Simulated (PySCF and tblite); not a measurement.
Results of a calculation; reference values are marked as such.
C₅H₈, numbered as in [CH2:1]=[CH:2]/[CH:3]=[CH:4]\[CH3:5].

Conformers came from 90 starts (ETKDG and KDG, MMFF94s, GFN2-xTB); geometries are PBE0-D3(BJ)/def2-SVP. Weights use PBE0-D3(BJ)/def2-TZVP energies plus GFN2-xTB zero-point and thermal terms (modes under about 100 cm⁻¹ blended into free rotors). Symmetry numbers and mirror images are counted. Conformers within 3 kcal/mol (GFN2-xTB free energy) were kept, 8 at most. Programs: PySCF with density fitting and tblite.

Rotational constants are equilibrium values for the commonest isotopes; dipoles come from the energy level named.

Torsions listed: C1–C2–C3–C4. Of a mirror pair one member is shown.

| conformer | shape | symmetry | weight % |
| --- | --- | --- | --- |
| 1 | 180° | Cs | 99.6 |
| 2 | 36° | C1 (pair) | 0.4 |

Sets of constants, in random order:

| set | A (MHz) | B (MHz) | C (MHz) | abs μa (D) | abs μb (D) | abs μc (D) |
| --- | --- | --- | --- | --- | --- | --- |
| P | 15906 | 2640 | 2296 | 0.58 | 0.17 | 0.00 |
| Q | 8849 | 3835 | 2802 | 0.32 | 0.14 | 0.03 |

Task: Match each set to its conformer.

Result: P is conformer 1, Q is conformer 2.

Timing: the run behind this (13 atoms in its input) took 2.2 min of wall time on one thread of Arm Neoverse V2. The host was shared with other jobs, which can slow a run.
